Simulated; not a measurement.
Na2, closed-shell singlet (the spin of the measured ground state), most abundant isotopes (22.9898 and 22.9898 u). Constants from fifth-degree fits in 1/R to seven points on the lowest solution found; no spin–orbit coupling, no relativity up to Kr; ω_e x_e and α_e move by some per cent with the fit.

Correlated levels freeze the inner cores; with def2 sets outer-core shells near the valence are correlated too.

Programs: an electronic-structure code with Gaussian orbitals.

At CCSD(T)/def2-QZVPP: B₀ = 0.15663 cm⁻¹, fundamental 163 cm⁻¹.

Task: Taking the state as ¹Σ, work out the ideal-gas entropy and heat capacity at 298.15 K and 1 bar (rigid rotor, harmonic oscillator at the fundamental, no nuclear spin).

Result: 
Translation: S = R(1.5 ln M + 2.5 ln T − 1.1517) with M = 45.980 u gives 156.60 J/(mol K). Rotation: q = kT/(σhcB₀) = 661.5 with σ = 2 and hc/k = 1.43878 cm K, S = R(ln q + 1) = 62.31. Vibration: u = hcν/kT = 0.787, S = R(u/(eᵘ − 1) − ln(1 − e⁻ᵘ)) = 10.52. Sum S° = 229.4 J/(mol K). C_p = 7R/2 + R u² eᵘ/(eᵘ − 1)² = 37.00 J/(mol K).

Doubts at one or more of the structures used: a restricted determinant that unrestricted orbitals would lower (CCSD(T)/def2-QZVPP).
